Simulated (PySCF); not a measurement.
The scaffold formyl-X carries different groups X. All species are isolated molecules in the gas phase. One relaxed conformer stands for each flexible species; it need not be the lowest. Strings in code marks are SMILES.

Level of theory: M06-2X/def2-TZVP // B3LYP-D3(BJ)/def2-TZVP run with PySCF. All candidates: neutral, multiplicity 1. Delta-SCF ions had no search for a lower state. 

The vertical ionisation energy (Delta-SCF) comes out as 10.76 eV and the HOMO–LUMO gap comes out as 7.44 eV. The LUMO is -2.00 eV.

**Question.** Say which member has these values.
A. `O=CC=O` (O–C–C–O torsion 180°)
B. `[C-]#[N+]C=O`
C. `C=O`
D. `NC(=O)C=O` (O–C–C–O torsion 180°)

**Answer.** A, `O=CC=O` (O–C–C–O torsion 180°). The others give `NC(=O)C=O` (O–C–C–O torsion 180°): 10.35 eV, 7.99 eV, -1.28 eV; `[C-]#[N+]C=O`: 12.10 eV, 9.26 eV, -1.53 eV; `C=O`: 10.97 eV, 9.38 eV, -0.09 eV
